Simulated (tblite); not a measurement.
C₅H₈Cl (doublet state).
Atom-mapped SMILES: `[CH3:1][C:2]([CH3:3])=[CH:4][CH:5][Cl:6]` (hydrogens: H7, H8, H9 on C1; H10, H11, H12 on C3; H13 on C4; H14 on C5)

Computed geometry: GFN2-xTB, gas phase. This method treats the open shell by occupation alone, without spin polarisation.

Task: List the bond lengths, angles and torsions at this level.

Result: 
```tsv
bond	length (bohr)	order
C1–C2	2.819	single
C2–C3	2.820	single
C2=C4	2.603	double
C4–C5	2.598	single
C5–Cl6	3.230	single
C1–H7, C1–H8, C1–H9	2.058	single
C3–H10, C3–H11, C3–H12	2.060	single
C4–H13	2.047	single
C5–H14	2.032	single
```

Bonds in one row agree within 0.02 bohr and their mean is given. Orders are formal, as drawn. A selection of angles:
```tsv
angle	degrees
C2–C1–H7	110.0
C2–C1–H8	112.4
H7–C1–H8	108.6
H7–C1–H9	107.1
C1–C2–C3	115.3
C1–C2–C4	124.4
C3–C2–C4	120.3
C2–C3–H10	111.7
C2–C3–H11	110.4
H10–C3–H11	108.6
H11–C3–H12	107.0
C2–C4–C5	127.2
C2–C4–H13	116.7
C5–C4–H13	116.0
C4–C5–Cl6	120.9
C4–C5–H14	125.0
Cl6–C5–H14	114.1
```

Dihedral angles: C1–C2–C4–C5 0° (synperiplanar); C2–C4–C5–Cl6 180° (antiperiplanar).

C2 (carbon bonded to 3 C) is planar (angles 124.4°, 120.3° and 115.3°, sum 360.0°, 0.00 Å off the plane of its three neighbours). The 6 heavy atoms lie in one plane (0.000 Å rms). Of the pairs four or more bonds apart, H8···H14 is among the closest relative to their van der Waals radii: 2.13 Å, 89 % of the sum of Bondi's values. C4 (carbon bonded to 2 C and H) is planar (angles 127.2°, 116.7° and 116.0°, sum 360.0°, 0.00 Å off the plane of its three neighbours). The C–C distances run from 1.375 Å (C4–C5, drawn single in one of several resonance forms) to 1.492 Å (C2–C3, drawn single), a spread of 0.117 Å. C5 (carbon bonded to C, Cl and H) is planar (angles 125.0°, 120.9° and 114.1°, sum 360.0°, 0.00 Å off the plane of its three neighbours).

Point group: Cs (tolerance 0.08 Å). GFN2-xTB frequencies show an imaginary mode (70i cm⁻¹), so the point is no minimum at that level. 2 starts were optimised and ended at 0.00 and 0.60 kcal/mol (GFN2-xTB); the lowest of these is shown.

On an Arm Neoverse V1 with one thread (shared host), this took 0.11 s. That covers the optimisation of the geometry.

One conformer stands for the species.
